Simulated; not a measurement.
This script makes the interaction energy of a dimer with the counterpoise correction of CH5N, SMILES CN with the DFT code, driven from Python.

Script `dimer_ch5n.py`:
```python
'''Binding of a CH5N dimer at a trial geometry.'''

import dft as az

FIRST = [
    ('C', (-0.4779, -0.1386, -0.2854)),
    ('N', (0.7967, 0.3901, 0.1683)),
    ('H', (-0.9762, -0.8034, 0.4348)),
    ('H', (-0.3141, -0.693, -1.2086)),
    ('H', (-1.1434, 0.6968, -0.4989)),
    ('H', (1.4421, -0.3686, 0.3632)),
    ('H', (0.6728, 0.9167, 1.0265)),
]
SECOND = [
    ('C', (1.0149, 4.747, 0.4887)),
    ('N', (-0.1049, 3.8296, 0.6097)),
    ('H', (1.9563, 4.3738, 0.9168)),
    ('H', (0.755, 5.6787, 0.9897)),
    ('H', (1.1777, 4.9578, -0.5675)),
    ('H', (-0.287, 3.625, 1.5869)),
    ('H', (0.1083, 2.9526, 0.1464)),
]

def energy(atoms, ghosts=()):
    molecule = az.Crystal.molecule()
    for symbol, xyz in atoms:
        molecule = molecule.atom(symbol, xyz)
    calc = (
        molecule.calculation()
        .basis(gaussian='def2-SVPD')
        .correlation('mp2')
    )
    deck = calc.input()
    if ghosts:
        deck = deck.set(az.key.basis.gaussian.ghost_atoms, [{'symbol': s, 'position_ang': list(xyz)} for s, xyz in ghosts])
    return az.Session.from_dict(deck).plan().execute().report['free_energy_ev']

# ghost atoms carry the functions of the partner
both = energy(FIRST + SECOND)
alone = energy(FIRST) + energy(SECOND)
ghosted = energy(FIRST, SECOND) + energy(SECOND, FIRST)
print(f'dimer {both:.6f} eV')
print(f'interaction, uncorrected   {23.060548 * (both - alone):8.3f} kcal/mol')
print(f'interaction, counterpoise  {23.060548 * (both - ghosted):8.3f} kcal/mol')
print(f'basis-set superposition    {23.060548 * (alone - ghosted):8.3f} kcal/mol')
```

How large is the interaction at this pose, and how much of it is basis-set superposition?

Uncorrected it is -2.732 kcal/mol, with the counterpoise correction -1.247 kcal/mol; the difference, 1.485 kcal/mol, is the superposition error.

What the script printed:

```console
$ python dimer_ch5n.py
dimer -5197.273844 eV
interaction, uncorrected     -2.732 kcal/mol
interaction, counterpoise    -1.247 kcal/mol
basis-set superposition       1.485 kcal/mol
```

Caveats:
- Total energies depend on the basis set; only differences at equal settings carry meaning.
- The dimer is a generated trial pose of unrelaxed monomers, not a minimum, so the figure is no binding energy, and the basis set is small.
- Run time: 10 s on 1 thread of Arm Neoverse V2, on a shared host, peak memory 0.39 GiB.
